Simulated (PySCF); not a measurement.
# AlHCl2 (SMILES [H][Al]([Cl])[Cl]): BCCD(T)/STO-6G

Aim: the energy change on altering one bond length of AlHCl2 at BCCD(T)/STO-6G, from 2 runs. Input form: a Python script.

The results are computed with PySCF 2.14.0.

11 further runs of the same task are left out: 11 set aside as unsound or not needed.

## (1) The molecule

The species is AlHCl2 (4 atoms), meant as a singlet with charge 0. SMILES: `[H][Al]([Cl])[Cl]`. Geometry: a GFN2-xTB relaxation, a rough one for these elements and not checked as a minimum.

Bond lengths: Al1–Cl2 2.022 Å, Al1–Cl3 2.023 Å, Al1–H4 1.522 Å. Angles: Cl2–Al1–Cl3 124.1°, Cl2–Al1–H4 118.0°, Cl3–Al1–H4 117.9°.

## (2) A single-point energy at BCCD(T)/STO-6G

job.py

```python
# AlCl2H
from pyscf import gto, scf, cc
from pyscf.cc.bccd import bccd_kernel_

mol = gto.Mole()
mol.atom = '''
Al    -0.090234    -0.152425    -0.000794
Cl     3.726256    -0.345064     0.026985
Cl    -2.070535     3.117840    -0.029914
H     -1.565468    -2.620351     0.003742
'''
mol.basis = 'sto-6g'
mol.max_memory = 1860
mol.verbose = 3
mol.unit = 'bohr'
mol.build()

mf = scf.RHF(mol)
mf.conv_tol = 1e-10
mf.kernel()
if not mf.converged:
    mf = mf.newton().run(mf.mo_coeff, mf.mo_occ)

mycc = cc.CCSD(mf, frozen=15).run()
mycc = bccd_kernel_(mycc, diis=True)
e_t = mycc.ccsd_t()
e_tot = mycc.e_tot + e_t
print(f'total energy: {e_tot:.8f} hartree')
```

On the command line:

```bash
$ OMP_NUM_THREADS=1 python job.py
```

What it wrote:

```text
converged SCF energy = -1157.71690137371
E(CCSD) = -1157.758152160729  E_corr = -0.041250787021635
BCCD loop starts.

******** <class 'pyscf.cc.ccsd.CCSD'> ********
CC2 = 0
CCSD nocc = 9, nmo = 13
frozen orbitals 15
max_cycle = 50
direct = 0
conv_tol = 1e-07
conv_tol_normt = 1e-05
diis_space = 6
diis_start_cycle = 0
diis_start_energy_diff = 1e+09
Init E_corr(CCSD) = -0.0409157663180735
cycle = 1  E_corr(CCSD) = -0.0435809516830494  dE = -0.00266518536  norm(t1,t2) = 0.0301948
cycle = 2  E_corr(CCSD) = -0.0427628332717142  dE = 0.000818118411  norm(t1,t2) = 0.00567926
cycle = 3  E_corr(CCSD) = -0.0427316817747849  dE = 3.11514969e-05  norm(t1,t2) = 0.00251948
cycle = 4  E_corr(CCSD) = -0.0426286988482855  dE = 0.000102982926  norm(t1,t2) = 0.000870916
cycle = 5  E_corr(CCSD) = -0.0426288589770972  dE = -1.60128812e-07  norm(t1,t2) = 0.000173802
cycle = 6  E_corr(CCSD) = -0.0426300555226634  dE = -1.19654557e-06  norm(t1,t2) = 3.74714e-05
cycle = 7  E_corr(CCSD) = -0.0426306081133933  dE = -5.5259073e-07  norm(t1,t2) = 8.82538e-06
cycle = 8  E_corr(CCSD) = -0.0426305799025515  dE = 2.82108418e-08  norm(t1,t2) = 1.61037e-06
CCSD converged
E(CCSD) = -1157.757893478991  E_corr = -0.04263057990255151
BCC iter:    0  E:   -1157.757893478991  dE:    2.587e-04  |t1|:    3.912e-03

******** <class 'pyscf.cc.ccsd.CCSD'> ********
CC2 = 0
CCSD nocc = 9, nmo = 13
frozen orbitals 15
max_cycle = 50
direct = 0
conv_tol = 1e-07
conv_tol_normt = 1e-05
diis_space = 6
diis_start_cycle = 0
diis_start_energy_diff = 1e+09
Init E_corr(CCSD) = -0.042465538656838
cycle = 1  E_corr(CCSD) = -0.0422173453003709  dE = 0.000248193356  norm(t1,t2) = 0.00343129
cycle = 2  E_corr(CCSD) = -0.042301322713681  dE = -8.39774133e-05  norm(t1,t2) = 0.000577098
cycle = 3  E_corr(CCSD) = -0.0423105701233721  dE = -9.24740969e-06  norm(t1,t2) = 0.000204953
cycle = 4  E_corr(CCSD) = -0.0423197039245468  dE = -9.13380117e-06  norm(t1,t2) = 5.15555e-05
cycle = 5  E_corr(CCSD) = -0.0423204632859394  dE = -7.59361393e-07  norm(t1,t2) = 1.21548e-05
cycle = 6  E_corr(CCSD) = -0.0423204546035131  dE = 8.68242631e-09  norm(t1,t2) = 2.73427e-06
CCSD converged
E(CCSD) = -1157.757921402792  E_corr = -0.04232045460351307
BCC iter:    1  E:   -1157.757921402792  dE:   -2.792e-05  |t1|:    1.218e-04

******** <class 'pyscf.cc.ccsd.CCSD'> ********
CC2 = 0
CCSD nocc = 9, nmo = 13
frozen orbitals 15
max_cycle = 50
direct = 0
conv_tol = 1e-07
conv_tol_normt = 1e-05
diis_space = 6
diis_start_cycle = 0
diis_start_energy_diff = 1e+09
Init E_corr(CCSD) = -0.0423247247585929
cycle = 1  E_corr(CCSD) = -0.0423323691657381  dE = -7.64440715e-06  norm(t1,t2) = 0.000102593
cycle = 2  E_corr(CCSD) = -0.0423298409659088  dE = 2.52819983e-06  norm(t1,t2) = 1.83269e-05
cycle = 3  E_corr(CCSD) = -0.0423295725279228  dE = 2.68437986e-07  norm(t1,t2) = 6.95658e-06
cycle = 4  E_corr(CCSD) = -0.0423292613657657  dE = 3.11162157e-07  norm(t1,t2) = 2.06813e-06
cycle = 5  E_corr(CCSD) = -0.0423292382726488  dE = 2.30931169e-08  norm(t1,t2) = 5.83863e-07
CCSD converged
E(CCSD) = -1157.757920504331  E_corr = -0.04232923827264879
BCC iter:    2  E:   -1157.757920504331  dE:    8.985e-07  |t1|:    2.842e-06
CCSD(T) correction = -0.0013107500904456
total energy: -1157.75923125 hartree
```

It took 1.1 s on 1 thread of Arm Neoverse V2, shared host; peak memory 0.1 GiB.

## (3) The distorted shape

job.py

```python
from pyscf import gto, cc
from pyscf.cc.bccd import bccd_kernel_

mol = gto.M(
    atom=[
    ('Al', (0.108376, 0.180523, -0.000900)),
    ('Cl', (2.127976, 0.078583, 0.013800)),
    ('Cl', (-0.939554, 1.911073, -0.016310)),
    ('H', (-0.828410, -1.386630, 0.001980)),
],
    verbose=4,
    basis='sto-6g',
    max_memory=1860,
    charge=0,
)

hf = mol.RHF()
hf.conv_tol = 1e-10
hf.kernel()
if not hf.converged:
    hf = hf.newton().run(hf.mo_coeff, hf.mo_occ)

mycc = cc.CCSD(hf, frozen=15).run()
mycc = bccd_kernel_(mycc, diis=True)
e_t = mycc.ccsd_t()
e_final = mycc.e_tot + e_t
print('Final energy', e_final)
```

On the command line:

```bash
$ OMP_NUM_THREADS=1 python job.py
```

What it wrote:

```text
PySCF version 2.14.0

[INPUT] num. atoms = 4
[INPUT] num. electrons = 48
[INPUT] charge = 0
[INPUT] spin (= nelec alpha-beta = 2S) = 0
[INPUT] symmetry False subgroup None
[INPUT] Mole.unit = angstrom
[INPUT] Symbol           X                Y                Z      unit          X                Y                Z       unit  Magmom
[INPUT]  1 Al     0.108376000000   0.180523000000  -0.000900000000 AA    0.204800958476   0.341139029185  -0.001700753512 Bohr   0.0
[INPUT]  2 Cl     2.127976000000   0.078583000000   0.013800000000 AA    4.021291839647   0.148500348047   0.026078220519 Bohr   0.0
[INPUT]  3 Cl    -0.939554000000   1.911073000000  -0.016310000000 AA   -1.775499739240   3.611404574051  -0.030821433092 Bohr   0.0
[INPUT]  4 H     -0.828410000000  -1.386630000000   0.001980000000 AA   -1.565468018851  -2.620350936106   0.003741657727 Bohr   0.0

[... 42 lines left out ...]
converged SCF energy = -1157.67346522222
[... 12 lines left out ...]
Init t2, MP2 energy = -1157.71090266585  E_corr(MP2) -0.0374374436346215
[... 11 lines left out ...]
CCSD converged
[... 23 lines left out ...]
CCSD converged
[... 22 lines left out ...]
CCSD converged
[... 21 lines left out ...]
CCSD converged
[... 3 lines left out ...]
******** <class 'pyscf.cc.ccsd.CCSD'> ********
CC2 = 0
CCSD nocc = 9, nmo = 13
frozen orbitals 15
max_cycle = 50
direct = 0
conv_tol = 1e-07
conv_tol_normt = 1e-05
diis_space = 6
diis_start_cycle = 0
diis_start_energy_diff = 1e+09
Init E_corr(CCSD) = -0.0533389493851364
cycle = 1  E_corr(CCSD) = -0.053339026306102  dE = -7.69209656e-08  norm(t1,t2) = 1.11915e-05
cycle = 2  E_corr(CCSD) = -0.0533389200197267  dE = 1.06286375e-07  norm(t1,t2) = 2.39129e-06
cycle = 3  E_corr(CCSD) = -0.0533389549728747  dE = -3.4953148e-08  norm(t1,t2) = 8.51628e-07
CCSD converged
E(CCSD) = -1157.725322064329  E_corr = -0.05333895497287468
BCC iter:    3  E:   -1157.725322064329  dE:    3.906e-08  |t1|:    1.481e-07
CCSD(T) correction = -0.00153007347104535
Final energy -1157.7268521377998
```

Run time: 1.3 s. Hardware: 1 thread of Arm Neoverse V2, shared host; peak memory 0.12 GiB.

## (4) Outcome

Level: BCCD(T)/STO-6G, 15 core orbitals frozen.

```
                                                          quantity           value
                                         first shape: total energy  -1157.75923 Eh
         first shape: correlation energy (15 core orbitals frozen)       -42.3 mEh
                                       first shape: (T) correction       -1.31 mEh
                                     distorted shape: total energy  -1157.72685 Eh
     distorted shape: correlation energy (15 core orbitals frozen)       -53.4 mEh
                                   distorted shape: (T) correction       -1.53 mEh
energy change with the Al1–H4 bond stretched from 1.522 to 1.826 Å        0.881 eV
```

In words: With the Al1–H4 bond stretched from 1.522 to 1.826 Å the energy rises by 0.88 eV (20.3 kcal/mol). The first shape isn't relaxed at this level, so the change isn't measured from a minimum. The minimal basis adds a large error of its own. The triples (first shape) make up 3.1 % of the correlation energy. The triples (distorted shape) make up 2.9 % of the correlation energy.
